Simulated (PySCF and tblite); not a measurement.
Results of a calculation; reference values are marked as such.
C5H8, numbered as in [CH2:1]=[CH:2]/[CH:3]=[CH:4]\[CH3:5].

Conformers came from 60 starts (ETKDG and KDG, MMFF94s, GFN2-xTB); geometries are PBE0-D3(BJ)/def2-SVP. Energies: B3LYP-D3(BJ)/def2-TZVP, with GFN2-xTB thermal terms (modes under about 100 cm⁻¹ blended into free rotors). Symmetry numbers and mirror images are counted. Conformers within 3 kcal/mol (GFN2-xTB free energy) were kept, 3 at most. GIAO shieldings: PBE0/pcSseg-1. Shifts are against TMS (¹H), TMS (¹³C) at the same level; of two unlike H on one atom, a is the less shielded. Run with PySCF (density fitting) and tblite.

Task: Predict the averaged NMR shifts at 298.15 K.

Result: ¹H: 6.86 (H2, 1H), 6.09 (H3, 1H), 5.60 (H4, 1H), 5.39 (H1a, 1H), 5.35 (H1b, 1H), 1.87 (H5, 3H) ppm. ¹³C: 139.2 (C2), 137.6 (C3), 136.1 (C4), 124.1 (C1), 16.0 (C5) ppm.

Task: How do the conformers differ?

Result: Torsions listed: C1–C2–C3–C4. Of a mirror pair one member is shown.
```json
{"conformer": "1", "shape": "180°", "weight %": "99.6"}
{"conformer": "2", "shape": "36°", "weight %": "0.4"}
```

```json
{"signal": "H1a", "1": "5.39", "2": "5.32", "average": "5.39"}
{"signal": "H1b", "1": "5.34", "2": "5.62", "average": "5.35"}
{"signal": "H2", "1": "6.86", "2": "6.25", "average": "6.86"}
{"signal": "H3", "1": "6.09", "2": "6.04", "average": "6.09"}
{"signal": "H4", "1": "5.60", "2": "5.90", "average": "5.60"}
{"signal": "H5", "1": "1.87", "2": "1.94", "average": "1.87"}
{"signal": "C1", "1": "124.1", "2": "126.8", "average": "124.1"}
{"signal": "C2", "1": "139.1", "2": "141.4", "average": "139.2"}
{"signal": "C3", "1": "137.6", "2": "135.2", "average": "137.6"}
{"signal": "C4", "1": "136.0", "2": "137.8", "average": "136.1"}
{"signal": "C5", "1": "16.0", "2": "17.5", "average": "16.0"}
```

Shifts are unscaled: against experiment ¹³C can be off by 15 ppm or more and ¹H by 0.8 ppm.

Run time: the run behind this (13 atoms in its input) took 47 s of wall time on one thread of AMD EPYC 7B13. The host was shared with other jobs.
